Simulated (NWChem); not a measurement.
## acetic acid (C$_{2}$H$_{4}$O$_{2}$)

SMILES: C(C)(O)=O
```xyz
8

C      1.3480     0.3505     0.0000
C     -0.0703    -0.1359     0.0000
O     -0.9451     0.8829     0.0000
O     -0.4204    -1.2855     0.0000
H      2.0306    -0.5058     0.0000
H      1.5274     0.9785    -0.8848
H      1.5274     0.9785     0.8848
H     -1.8277     0.4815     0.0000
```
Charge 0, spin multiplicity 1.

Everything below was run with NWChem. The geometry was optimised at PBE0/def2-SVP, a minimum by its harmonic frequencies. It is one conformer; others weren't searched.

Symmetry labels belong to the abelian group Cs used in the runs, with the axes of the coordinates shown.

List the lowest 6 singlet excitations that TD-CAM-B3LYP/def2-SVP gives, with oscillator strengths.


```csv
state,symmetry,energy (eV),wavelength (nm),f
1,a",5.98,207,0.001
2,a',8.40,148,0.052
3,a',9.14,136,0.110
4,a",9.16,135,0.002
5,a",9.57,130,0.000
6,a',9.74,127,0.060
```
